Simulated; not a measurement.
Program: an electronic-structure code.

The input (input.yaml):

```yaml
crystal:
  periodic: [false, false, false]
  atoms:
    - { symbol: Si, position_ang: [0.000333, 7.0e-06, -0.382726] }
    - { symbol: H, position_ang: [0.000246, 3.9e-05, 1.117293] }
    - { symbol: H, position_ang: [1.41166, -0.000109, -0.887918] }
    - { symbol: H, position_ang: [-0.7052, 1.222268, -0.888065] }
    - { symbol: H, position_ang: [-0.705384, -1.22217, -0.888012] }
    - { symbol: C, position_ang: [-4.1e-05, -3.1e-05, 3.935607] }
    - { symbol: H, position_ang: [-0.588999, -0.917543, 3.94559] }
    - { symbol: H, position_ang: [1.089029, -0.051336, 3.945465] }
    - { symbol: H, position_ang: [-0.500143, 0.968775, 3.945665] }
magnetization:
  spin_polarized: true
  initial_magnetization: 1
basis:
  gaussian: { orbitals: "6-31G*" }
hamiltonian:
  xc: pbe
neb:
  order_check: false
  images: 9
  f_tol: 0.03
  max_iterations: 8
  final_atoms:
    - { symbol: Si, position: [0.00056316, 5.184e-05, -0.81468322] }
    - { symbol: H, position: [-0.00065246, -0.00023361, 2.59509378] }
    - { symbol: H, position: [1.42912198, 0.00027246, -1.2749138] }
    - { symbol: H, position: [-0.71394106, 1.23711327, -1.27484724] }
    - { symbol: H, position: [-0.71355899, -1.23723073, -1.27484563] }
    - { symbol: C, position: [-0.00013502, -6.157e-05, 3.69659678] }
    - { symbol: H, position: [-0.56074391, -0.87282075, 4.06389828] }
    - { symbol: H, position: [1.03630641, -0.04924266, 4.06302409] }
    - { symbol: H, position: [-0.47545912, 0.92205174, 4.06357596] }
  initial_path: idpp
```

Command:

```bash
$ dft run input.yaml --threads 1 --pin off --max-ram 2048MiB --backend cpu --events-out ev --progress --plain --runs-dir out
```

What happens when this is run?

The program refused the input.

```
Error: 9 input errors — fix all and re-run
  1. invalid value for `neb.final_atoms`: atom 0 takes position alone, and under basis.gaussian position_ang alone
  2. invalid value for `neb.final_atoms`: atom 1 takes position alone, and under basis.gaussian position_ang alone
  3. invalid value for `neb.final_atoms`: atom 2 takes position alone, and under basis.gaussian position_ang alone
  4. invalid value for `neb.final_atoms`: atom 3 takes position alone, and under basis.gaussian position_ang alone
  5. invalid value for `neb.final_atoms`: atom 4 takes position alone, and under basis.gaussian position_ang alone
  6. invalid value for `neb.final_atoms`: atom 5 takes position alone, and under basis.gaussian position_ang alone
  7. invalid value for `neb.final_atoms`: atom 6 takes position alone, and under basis.gaussian position_ang alone
  8. invalid value for `neb.final_atoms`: atom 7 takes position alone, and under basis.gaussian position_ang alone
  9. invalid value for `neb.final_atoms`: atom 8 takes position alone, and under basis.gaussian position_ang alone
```

The PBE/6-31G* path search behind this (9 atoms in its input) lasted 0.02 s of wall time on one thread of Arm Neoverse V2. The host was shared, and the program was a development build.
